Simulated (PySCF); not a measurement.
# doublet C2Si+ at 6 levels

Aim: a comparison of 6 runs (UHF/3-21G, U-wB97X/def2-TZVP, UB3LYP/def2-TZVP, UCAM-B3LYP/def2-TZVP, UM06-2X/def2-TZVP, USCS-MP2/def2-TZVP) of doublet C2Si+. Input form: a Python script.

The calculation is run with PySCF 2.14.0.

1 further run of the same task is left out (set aside as unsound or not needed).

## Step 1: The system as given

The species is C2Si+ (3 atoms), meant as a doublet with charge +1. Geometry: relaxed at GFN2-xTB. That shape belongs to the parent species and isn't relaxed for this state.

Bond lengths: C1–C2 1.259 Å, C2–Si3 1.781 Å. Angles: C1–C2–Si3 180.0°.

## Step 2: A single-point energy at UHF/3-21G (run 1)

job.py reads:

```python
from pyscf import gto, scf

system = gto.M(
    atom='''
C   -1.111830   0.737510  -0.522770
C   -0.135170   0.089220  -0.063600
Si   1.247000  -0.826740   0.586370
''',
    charge=1,
    verbose=3,
    max_memory=1860,
    basis='3-21g',
    spin=1,
)

hf = scf.UHF(system)
hf.conv_tol = 1e-10
hf.kernel()
if not hf.converged:
    hf = hf.newton().run(hf.mo_coeff, hf.mo_occ)

etot = hf.e_tot
print('Final energy', etot)
```

On the command line:

```
OMP_NUM_THREADS=1 python job.py
```

Standard output:

```text
converged SCF energy = -362.277562159423  <S^2> = 1.4294002  2S+1 = 2.5918335
Final energy -362.27756215942304
```

Run time: 0.76 s. Hardware: 1 thread of Arm Neoverse V1, shared host; peak memory 0.1 GiB.

## Step 3: A single-point energy at U-wB97X/def2-TZVP (run 2)

geometry.xyz reads:

```xyz
3

C     -1.111830     0.737510    -0.522770
C     -0.135170     0.089220    -0.063600
Si     1.247000    -0.826740     0.586370
```

job.py reads:

```python
from pyscf import gto, dft

mol = gto.M(
    atom='geometry.xyz',
    basis='def2-tzvp',
    verbose=3,
    max_memory=1860,
    spin=1,
    charge=1,
)

ks = dft.UKS(mol)
ks.xc = 'wb97x'
ks.grids.level = 5
ks.conv_tol = 1e-10
ks.kernel()
if not ks.converged:
    ks = ks.newton().run(ks.mo_coeff, ks.mo_occ)

etot = ks.e_tot
print('Final energy', etot)
```

On the command line:

```
OMP_NUM_THREADS=1 python job.py
```

Standard output:

```text
converged SCF energy = -365.157777828033  <S^2> = 0.85311442  2S+1 = 2.1005851
Final energy -365.1577778280333
```

Run time: 39 s. Hardware: 1 thread of Arm Neoverse V1, shared host; peak memory 0.49 GiB.

Runs 3 to 5 aren't shown in full; the table further down has their settings and results.

## Step 4: A single-point energy at USCS-MP2/def2-TZVP (run 6)

mol.xyz reads:

```xyz
3

C     -1.111830     0.737510    -0.522770
C     -0.135170     0.089220    -0.063600
Si     1.247000    -0.826740     0.586370
```

job.py reads:

```python
from pyscf import gto, mp

mol = gto.Mole()
mol.atom = 'mol.xyz'
mol.charge = 1
mol.verbose = 3
mol.spin = 1
mol.max_memory = 1860
mol.basis = 'def2-tzvp'
mol.build()

calc0 = mol.UHF()
calc0.conv_tol = 1e-10
calc0.kernel()
if not calc0.converged:
    calc0 = calc0.newton().run(calc0.mo_coeff, calc0.mo_occ)

pt = mp.MP2(calc0, frozen=7).run()
etot = calc0.e_tot + 1.2 * pt.e_corr_os + pt.e_corr_ss / 3
print('E = %.10f Eh' % etot)
```

On the command line:

```
OMP_NUM_THREADS=1 python job.py
```

Standard output:

```text
converged SCF energy = -364.237930992966  <S^2> = 1.4941871  2S+1 = 2.6413535
E(UMP2) = -364.511456395905  E_corr = -0.273525402939362
E(SCS-UMP2) = -364.502794884489  E_corr = -0.264863891522882
E = -364.5027948845 Eh
```

Wall time 5.1 s (1 thread of Arm Neoverse V1, shared host); peak memory 0.23 GiB.

## Step 5: Overview of the runs

```csv
run,level,integration grid,frozen core orbitals,energy (Eh),HOMO energy (eV),LUMO energy (eV),⟨S²⟩,wall time
1,UHF/3-21G,–,–,-362.277562,-17.97,-6.65,1.429,0.76 s
2,U-wB97X/def2-TZVP,5,–,-365.157778,-17.46,-9.17,0.853,39 s
3,UB3LYP/def2-TZVP,5,–,-365.220089,-14.96,-11.69,0.800,25 s
4,UCAM-B3LYP/def2-TZVP,5,–,-365.154276,-16.47,-10.04,0.825,37 s
5,UM06-2X/def2-TZVP,5,–,-365.154629,-16.20,-10.14,0.838,64 s
6,USCS-MP2/def2-TZVP,–,7,-364.502795,-18.04,-6.35,1.494,5.1 s
```

## Step 6: What came out

| quantity | value |
| --- | --- |
| run 6: total energy | -364.50279 Eh |
| run 6: HOMO energy (Hartree–Fock orbitals) (highest over α and β) | -18.04 eV |
| run 6: LUMO energy (Hartree–Fock orbitals) (lowest over α and β) | -6.35 eV |
| run 6: correlation energy (7 core orbitals frozen) | -264.9 mEh |
| run 6: ⟨S²⟩ of the reference determinant | 1.494 |

In words: Totals of different functionals can't be ranked against each other. Spin contamination of the reference: run 6 ⟨S²⟩ = 1.49, run 1 ⟨S²⟩ = 1.43, run 2 ⟨S²⟩ = 0.85. Where it is this large, the reference is a mixture of spin states, and values that rest on it are in doubt. All runs together took 2.8 min, the longest 64 s.
